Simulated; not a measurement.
Reactions of `OC#CO`.

Computed with an electronic-structure code on PBE0-D4/def2-TZVP structures; ΔE is electronic, products minus reactants. CCSD(T)/CBS is the MP2 limit (def2-TZVPP, def2-QZVPP) plus CCSD(T) − MP2 in def2-TZVPP, frozen cores. This one scheme is used for every species, atoms too. DFT in def2-TZVPP. No spin–orbit coupling; open shells (•) take unrestricted orbitals. Spin–orbit coupling would lower the free atoms: a little for C, O. One conformer a species, not always the lowest.

```
                           reaction  PBE-D4 (kcal/mol)  ωB97X-V (kcal/mol)  CCSD(T)/CBS(def2) (kcal/mol)
       `OC#CO` → 2 C• + 2 H• + 2 O•              621.4               587.5                         588.0
   `OC#CO` + CH₃OH → `OC#CCO` + H₂O              -20.8               -21.2                         -24.3
`OC#CO` + `CNC` → `CN(C)C#CO` + H₂O              -14.5               -14.2                         -16.3
                 `OC#CO` → `O=C=CO`              -32.6               -32.2                         -30.0
      `OC#CO` + NH₃ → `NC#CO` + H₂O              -10.3               -10.2                         -11.2
                 `OC#CO` → `O=CC=O`              -43.3               -46.5                         -44.6
                `OC#CO` → `O=C1CO1`              -39.9               -40.2                         -35.3
`OC#CO` + `C=CS` → `C=CSC#CO` + H₂O              -19.9               -18.1                         -21.5
```

Largest T1 diagnostic: 0.017, for `O=C1CO1`.

Wall-clock times of runs on species here (3 to 13 atoms): PBE0-D4/def2-TZVPP single point (13 runs), 0.2 to 4.8 s each; CCSD(T)/def2-QZVPP single point (5 runs), 1.4 s to 5.6 min each. They ran on 2 to 4 threads of various AMD EPYC, Arm Neoverse and Intel Xeon processors (where recorded). Some hosts were shared, so the times are rough. The program was a development build.
